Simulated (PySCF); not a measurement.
Acid–base and redox partners of c1ccsc1. All species are isolated molecules in the gas phase. One relaxed conformer stands for each flexible species; it need not be the lowest. Strings in code marks are SMILES.

The LUMO from two functionals at the same geometries (B3LYP-D3(BJ)/def2-TZVP), both in PySCF: PBE-D3(BJ)/def2-TZVP and TPSSh-D3(BJ)/def2-TZVP. 

```tsv
species	PBE-D3(BJ)/def2-TZVP (eV)
neutral parent (`c1cscc1`)	-1.28
proton added at C1 (`C1=CS[CH+]C1` (not the most basic site))	-9.22
proton added at C3 (`C1=CSC[CH+]1`)	-9.29
proton added at S4 (`c1ccc[sH+]1` (not the most basic site))	-8.23
```

Problem. What does TPSSh-D3(BJ)/def2-TZVP give for each?

Solution. 
- neutral parent (`c1cscc1`): -0.80
- proton added at C1 (`C1=CS[CH+]C1` (not the most basic site)): -8.80
- proton added at C3 (`C1=CSC[CH+]1`): -8.87
- proton added at S4 (`c1ccc[sH+]1` (not the most basic site)): -7.73
Over these rows, drawn at random from the members with no instability flagged (it was tested for open shells, ions and some series alone), PBE minus TPSSh-D3(BJ): mean -0.46 eV, from -0.51 eV to -0.42 eV.
